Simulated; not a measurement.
# One shape, several levels: triplet CH6BN

Aim: a comparison of 6 runs (UHF/STO-3G, UHF/3-21G, U-r2SCAN0/cc-pVDZ, UBLYP/cc-pVDZ, UPBE-QIDH/cc-pVDZ, UBCCD(T)/cc-pVDZ) of triplet CH6BN. 

The results are computed with an electronic-structure code.

76 further runs of the same task are left out: 76 set aside as unsound or not needed.

**1. Starting point**

The species is CH6BN (9 atoms), meant as a triplet with charge 0. SMILES of the parent species: `CBN`. The coordinates come from a PBE0-D4/def2-TZVP relaxation. That shape belongs to the parent species and isn't relaxed for this state.

Bond lengths: C1–B2 1.568 Å, B2–N3 1.392 Å, C1–H4 1.096 Å, C1–H5 1.095 Å, C1–H6 1.094 Å, B2–H7 1.202 Å, N3–H8 1.005 Å, N3–H9 1.007 Å. Some angles: C1–B2–N3 122.0°, C1–B2–H7 121.0°, N3–B2–H7 117.0°, B2–C1–H4 110.3°, B2–C1–H5 110.4°, B2–C1–H6 114.3°, B2–N3–H8 123.2°, B2–N3–H9 123.1°, H4–C1–H5 105.5°, H4–C1–H6 108.0°.

**2. A single-point energy at UHF/STO-3G (run 1)**

in.yaml reads:

```yaml
crystal:
  periodic: [false, false, false]
  atoms:
    - {symbol: C, position_ang: [-0.665300, 0.757700, -0.590300]}
    - {symbol: B, position_ang: [0.459400, -0.282900, -0.256200]}
    - {symbol: "N", position_ang: [0.592800, -0.842800, 1.010700]}
    - {symbol: H, position_ang: [-1.291900, 0.390800, -1.410600]}
    - {symbol: H, position_ang: [-0.224600, 1.692200, -0.954300]}
    - {symbol: H, position_ang: [-1.319900, 0.998900, 0.252300]}
    - {symbol: H, position_ang: [1.248800, -0.632800, -1.092800]}
    - {symbol: H, position_ang: [1.306200, -1.511000, 1.244900]}
    - {symbol: H, position_ang: [-0.016800, -0.616400, 1.779200]}
basis:
  gaussian: {orbitals: STO-3G}
magnetization: {spin_polarized: true, initial_magnetization: 2}
hamiltonian: {xc: hf}
output: {orbitals: {seedname: orbitals}}
accuracy: high
```

On the command line:

```sh
$ dft run in.yaml --threads 1 --pin off --max-ram 3480MiB --events-out events.jsonl --progress --plain --runs-dir runs
```

Output:

```text
Warning: RAYON_NUM_THREADS=1 ignored (pool sized by the plan → 1); use --threads N
Functional definition: HF
  name "HF"
  exchange = exact_x
  correlation = 0
398 factors; integrals over basis functions are off by at most 2.4e-8 eV
mean field evaluation 1: about -3231.1638 eV, gradient 1.4e1 eV
mean field evaluation 2: about -3231.2983 eV, gradient 1.4e1 eV
mean field evaluation 4: about -3232.8482 eV, gradient 1.1e0 eV
mean field evaluation 8: about -3232.8674 eV, gradient 1.8e-2 eV
mean field -3232.86735365 eV, -118.8056839303 hartree, gradient 3.0e-8 eV, S^2 2.021015; 0 other end points of the search recorded, 0 dependent functions left out
reference -3232.86735365 eV, -118.8056839303 hartree; 13, 11 occupied and 8, 10 virtual orbitals, 398 factors
Total energy: -3232.86735365 eV, -118.8056839303 hartree
```

Wall time 0.14 s (1 thread of Arm Neoverse V2, shared host).

**3. The energy at UHF/3-21G (run 2)**

run.yaml reads:

```yaml
crystal:
  periodic: [false, false, false]
  atoms:
    - symbol: C
      position_ang: [-0.665300, 0.757700, -0.590300]
    - symbol: B
      position_ang: [0.459400, -0.282900, -0.256200]
    - symbol: "N"
      position_ang: [0.592800, -0.842800, 1.010700]
    - symbol: H
      position_ang: [-1.291900, 0.390800, -1.410600]
    - symbol: H
      position_ang: [-0.224600, 1.692200, -0.954300]
    - symbol: H
      position_ang: [-1.319900, 0.998900, 0.252300]
    - symbol: H
      position_ang: [1.248800, -0.632800, -1.092800]
    - symbol: H
      position_ang: [1.306200, -1.511000, 1.244900]
    - symbol: H
      position_ang: [-0.016800, -0.616400, 1.779200]
basis:
  gaussian:
    orbitals: 3-21G.json
magnetization:
  spin_polarized: true
  initial_magnetization: 2
hamiltonian:
  xc: hf
accuracy: high
output: {orbitals: {seedname: orbitals}}
```

The basis set 3-21G is read from a file made from the Basis Set Exchange's data (not shown).

On the command line:

```sh
$ dft run run.yaml --threads 1 --pin off --max-ram 3480MiB --events-out events.jsonl --progress --plain --runs-dir runs
```

Output:

```text
Warning: RAYON_NUM_THREADS=1 ignored (pool sized by the plan → 1); use --threads N
[... 4 set-up lines as earlier in the session ...]
950 factors; integrals over basis functions are off by at most 3.4e-9 eV
mean field evaluation 1: about -3253.3832 eV, gradient 1.9e1 eV
mean field evaluation 2: about -3253.7079 eV, gradient 1.9e1 eV
mean field evaluation 4: about -3255.9387 eV, gradient 2.0e0 eV
mean field evaluation 8: about -3255.9855 eV, gradient 2.9e-1 eV
mean field evaluation 16: about -3255.9872 eV, gradient 2.8e-6 eV
mean field evaluation 32: about -3254.1312 eV, gradient 3.6e-1 eV
mean field -3255.98715679 eV, -119.6553210247 hartree, gradient 1.5e-8 eV, S^2 2.020641; 0 other end points of the search recorded, 0 dependent functions left out
reference -3255.98715679 eV, -119.6553210247 hartree; 13, 11 occupied and 26, 28 virtual orbitals, 950 factors
Total energy: -3255.98715679 eV, -119.6553210247 hartree
```

Run time: 0.38 s. Hardware: 1 thread of Arm Neoverse V2, shared host; peak memory 0.094 GiB.

Run 3 isn't shown in full; the table further down has it.

**4. The energy at UBLYP/cc-pVDZ (run 4)**

input.yaml reads:

```yaml
crystal:
  periodic: [false, false, false]
  atoms:
    - {symbol: C, position_ang: [-0.665300, 0.757700, -0.590300]}
    - {symbol: B, position_ang: [0.459400, -0.282900, -0.256200]}
    - {symbol: "N", position_ang: [0.592800, -0.842800, 1.010700]}
    - {symbol: H, position_ang: [-1.291900, 0.390800, -1.410600]}
    - {symbol: H, position_ang: [-0.224600, 1.692200, -0.954300]}
    - {symbol: H, position_ang: [-1.319900, 0.998900, 0.252300]}
    - {symbol: H, position_ang: [1.248800, -0.632800, -1.092800]}
    - {symbol: H, position_ang: [1.306200, -1.511000, 1.244900]}
    - {symbol: H, position_ang: [-0.016800, -0.616400, 1.779200]}
basis:
  gaussian:
    orbitals: cc-pVDZ
magnetization:
  spin_polarized: true
  initial_magnetization: 2
hamiltonian:
  xc: {name: BLYP}
accuracy: high
output:
  orbitals: {seedname: orbitals}
```

On the command line:

```sh
$ dft run input.yaml --threads 1 --pin off --max-ram 3480MiB --events-out events.jsonl --progress --plain --runs-dir runs
```

Output:

```text
Warning: RAYON_NUM_THREADS=1 ignored (pool sized by the plan → 1); use --threads N
Functional definition: BLYP
  name "BLYP"
  parameter beta = 0.0042
  parameter a = 0.04918
  parameter b = 0.132
  parameter c = 0.2533
  parameter d = 0.349
  exchange = b88_x(beta = beta)
  correlation = lyp_c(a = a, b = b, c = c, d = d)
1723 factors; integrals over basis functions are off by at most 3.1e-9 eV
mean field evaluation 1: about -3283.0049 eV, gradient 4.5e1 eV
mean field evaluation 2: about -3250.6811 eV, gradient 7.7e1 eV
mean field evaluation 4: about -3290.8949 eV, gradient 2.4e1 eV
mean field evaluation 8: about -3293.5083 eV, gradient 8.6e0 eV
mean field evaluation 16: about -3294.1377 eV, gradient 1.6e0 eV
mean field evaluation 32: about -3284.4483 eV, gradient 2.4e1 eV
mean field -3294.15430602 eV, -121.0579378883 hartree, gradient 2.1e-8 eV, S^2 2.003067; 6 other end points of the search recorded, 0 dependent functions left out
reference -3294.15435903 eV, -121.0579398364 hartree; 13, 11 occupied and 59, 61 virtual orbitals, 1723 factors
Total energy: -3294.15435903 eV, -121.0579398364 hartree
```

Run time: 13 s. Hardware: 1 thread of Arm Neoverse V2, shared host; peak memory 0.24 GiB.

Run 5 isn't shown in full; the table further down has it.

**5. A single-point energy at UBCCD(T)/cc-pVDZ (run 6)**

job.yaml reads:

```yaml
crystal:
  periodic: [false, false, false]
  atoms:
    - {symbol: C, position_ang: [-0.665300, 0.757700, -0.590300]}
    - {symbol: B, position_ang: [0.459400, -0.282900, -0.256200]}
    - {symbol: "N", position_ang: [0.592800, -0.842800, 1.010700]}
    - {symbol: H, position_ang: [-1.291900, 0.390800, -1.410600]}
    - {symbol: H, position_ang: [-0.224600, 1.692200, -0.954300]}
    - {symbol: H, position_ang: [-1.319900, 0.998900, 0.252300]}
    - {symbol: H, position_ang: [1.248800, -0.632800, -1.092800]}
    - {symbol: H, position_ang: [1.306200, -1.511000, 1.244900]}
    - {symbol: H, position_ang: [-0.016800, -0.616400, 1.779200]}
basis:
  gaussian:
    orbitals: cc-pVDZ
magnetization:
  spin_polarized: true
  initial_magnetization: 2
correlation:
  method: bccd_t
  frozen_orbitals: {B: 1, C: 1, H: 0, "N": 1}
accuracy: high
scf:
  omitted_lower_state_checks: [cluster_reference, increment]
```

On the command line:

```sh
$ dft run job.yaml --threads 1 --pin off --max-ram 3480MiB --events-out events.jsonl --progress --plain --runs-dir runs
```

Output:

```text
Warning: RAYON_NUM_THREADS=1 ignored (pool sized by the plan → 1); use --threads N
[... 17 lines left out ...]
3 core orbitals not correlated: weight in the atoms' cores, before any rotation towards them, 1.000 or more for the frozen orbitals, at most 0.000 for the correlated occupied ones
[... 35 lines left out ...]
Total energy: -3286.10596179 eV, -120.7621666930 hartree
Checks for a lower state left out: cluster_reference, increment
```

Run time: 37 s. Hardware: 1 thread of Arm Neoverse V2, shared host; peak memory 0.88 GiB.

**6. The series**

```csv
run,level,frozen core orbitals,energy (Eh),HOMO energy (eV),⟨S²⟩,wall time
1,UHF/STO-3G,–,-118.805684,-2.09,2.021,0.14 s
2,UHF/3-21G,–,-119.655321,-4.03,2.021,0.38 s
3,U-r2SCAN0/cc-pVDZ,–,-121.048623,-1.99,2.012,16 s
4,UBLYP/cc-pVDZ,–,-121.057940,-0.42,2.003,13 s
5,UPBE-QIDH/cc-pVDZ,3,-120.924322,-3.39,2.013,9 s
6,UBCCD(T)/cc-pVDZ,3,-120.762167,–,2.021,37 s
```

**7. Outcome**

| quantity | value |
| --- | --- |
| run 6: total energy | -120.76217 Eh |
| run 6: correlation energy (3 core orbitals frozen) | -429.6 mEh |
| run 6: (T) correction | -10.37 mEh |
| run 6: ⟨S²⟩ of the reference determinant | 2.021 |

What this shows: Totals of different functionals can't be ranked against each other. In run 1 the basis is minimal, so the values are rough. All runs together took 75 s, the longest 37 s.
